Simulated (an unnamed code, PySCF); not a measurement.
Dimer: HF (SMILES F) (first 2 atoms) with HF (SMILES F); geometry from B3LYP-D3(BJ)/def2-TZVP, rigid monomers moved along the line of their centres of mass till H2···F3 is 2.53 Å.
(charge 0, multiplicity 1):
```json
[
 {"atom": "F", "x (Å)": "-0.0844", "y (Å)": "0.7166", "z (Å)": "-0.1492"},
 {"atom": "H", "x (Å)": "-0.0478", "y (Å)": "0.5509", "z (Å)": "0.7670"},
 {"atom": "F", "x (Å)": "0.4826", "y (Å)": "-0.2827", "z (Å)": "3.0922"},
 {"atom": "H", "x (Å)": "1.1575", "y (Å)": "-0.9195", "z (Å)": "3.0895"}
]
```

Counterpoise-corrected where a basis set is named; no monomer relaxation.

Cores are frozen in the correlated methods. CBS(a, b) extrapolates the correlation energy as X⁻³ and adds the Hartree–Fock energy of set b. Rows in 6-31G* carry no dispersion term and start afresh at each structure (6-31G* with six Cartesian d functions).

Codes used: unnamed code (Gaussian basis) for Hartree–Fock, density functionals and correlated methods; PySCF for 6-31G* rows.

**Question.** Give the interaction energy at the level B3LYP/6-31G*.

**Answer.** -127 meV

**Question.** What interaction energy does CCSD(T)/CBS(aug-cc-pVTZ, aug-cc-pVQZ) give?

**Answer.** -117 meV

**Question.** Estimate the interaction energy that SCS-MP2/aug-cc-pVDZ returns for this input.

**Answer.** -108 meV

The unnamed code is a program for electronic structure.
